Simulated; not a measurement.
Ligand exchange: AlH3 + C2H4S → AlH2(SH) + C2H4

Species: AlH3 `[AlH3]`, singlet; C2H4S `C=CS`, singlet; AlH2(SH), singlet; C2H4 (ethylene) `C=C`, singlet. The partners trade H for SH: Al–H and C–SH bonds give way to Al–SH and C–H.

Shapes, held fixed at every level: PBE0-D4/def2-TZVP. Flexible molecules stand in one conformer, not always the lowest. Programs: an electronic-structure code. Electronic energies: no zero-point or thermal term.

| level | kind | ΔE (kJ/mol) | less CCSD(T)/CBS estimate | core time (sum over the molecules) |
| --- | --- | --- | --- | --- |
| B3LYP-D4/def2-TZVPP | global hybrid | -159.3 | +7.7 | 12 s |
| PBE0-D4/def2-TZVPP | global hybrid | -160.5 | +6.5 | 8.5 s |
| wB97M-V/def2-TZVPP | range-separated hybrid | -163.7 | +3.3 | 31 s |
| wB97X-V/def2-TZVPP | range-separated hybrid | -160.6 | +6.4 | 26 s |
| B2PLYP/def2-TZVPP | double hybrid | -164.1 | +2.9 | 15 s |
| CCSD(T)/def2-TZVPP | coupled cluster or CI | -165.7 | +1.3 | 45 s |
| CCSD/def2-TZVPP | coupled cluster or CI | -167.2 | -0.2 | – |
| CCSD(T)/CBS estimate | coupled cluster or CI | -167.0 | 0.0 | 4.5 min |

The highest level, CCSD(T)/CBS estimate, gives ΔE = -167.0 kJ/mol; the levels span -167.2 to -159.3. The column of differences is taken from that level and isn't an error. No measured value is set beside it here. The CBS estimate extrapolates MP2 from def2-TZVPP and def2-QZVPP and adds CCSD(T) − MP2 in the triple-zeta set, cores frozen. Core time is wall time times threads, on shared x86 and Arm servers, and rough.

Cost: 27 of the runs behind this (inputs of 4 to 7 atoms) took 0.35 to 32 s of wall time each (median 2 s), on 2 threads of AMD EPYC 7R13 (where recorded). Among them: PBE0-D4/def2-TZVPP single point (4 runs, 4 to 7 atoms), 0.35 to 1.6 s each; PBE0-D4/def2-TZVP vibrational analysis (3 runs, 4 to 6 atoms), 6 to 32 s each. The times give a sense of scale, and aren't a controlled comparison. Some hosts were shared, so the times are rough. The program was a development build.
